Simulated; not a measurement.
System: CH (charge +1, singlet). SMILES of the parent species: [CH]
Geometry: optimised at B3LYP-D3(BJ)/def2-TZVP.

Parts of the frozen-core correlation energy in 6-31G (hartree). Frozen orbitals: 1; correlated occupied orbitals by spin: 2 and 2; virtual: 8 and 8.

```tsv
term	value
reference (HF)	-37.88119
MP2 opposite-spin	(withheld)
MP2 same-spin	-0.00181
CCSD correlation	(withheld)
(T)	-0.00069
FCI minus CCSD(T)	-0.00030
T1 diagnostic	0.012
largest doubles amplitude	(withheld)
```

Some entries are withheld; supply them.


- MP2 opposite-spin, value: -0.04194
- CCSD correlation, value: -0.07099
- largest doubles amplitude, value: 0.109
